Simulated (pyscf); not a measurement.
F–CH(F)–O–SiH₃ → O=C(F)–F + SiH₄ (elimination; singlet surface; C–H, O–Si broken, H–Si formed). Optimised with ωB97X-D3(BJ)/def2-SVP in PySCF. Energies in kJ/mol from the reactant's lowest minimum found.

| level | barrier | reaction energy |
|---|---|---|
| ωB97X-D3(BJ)/def2-TZVP | 295.0 | +151.5 |
| PBE/def2-TZVP | … | +123.9 |
| B3LYP-D3(BJ)/def2-TZVP | 289.4 | +141.7 |
| PBE0-D3(BJ)/def2-TZVP | 278.2 | +147.2 |
| M06-2X/def2-TZVP | 307.1 | +167.5 |
| ωB97M-D3(BJ)/def2-TZVP | … | … |

**Question.** What belongs in the gaps?

**Answer.** 
- PBE/def2-TZVP, barrier: 253.4
- ωB97M-D3(BJ)/def2-TZVP, barrier: 290.5
- ωB97M-D3(BJ)/def2-TZVP, reaction energy: +145.1

The functionals in the table span 53.7 kJ/mol in this barrier, from PBE to M06-2X. The same reactants have a lower exit, to O=CH–F + F–SiH₃ (barrier +128.5 kJ/mol at ωB97M-D3(BJ), against +290.5 kJ/mol here). This is the saddle that the search found; another between the same sides may lie lower.
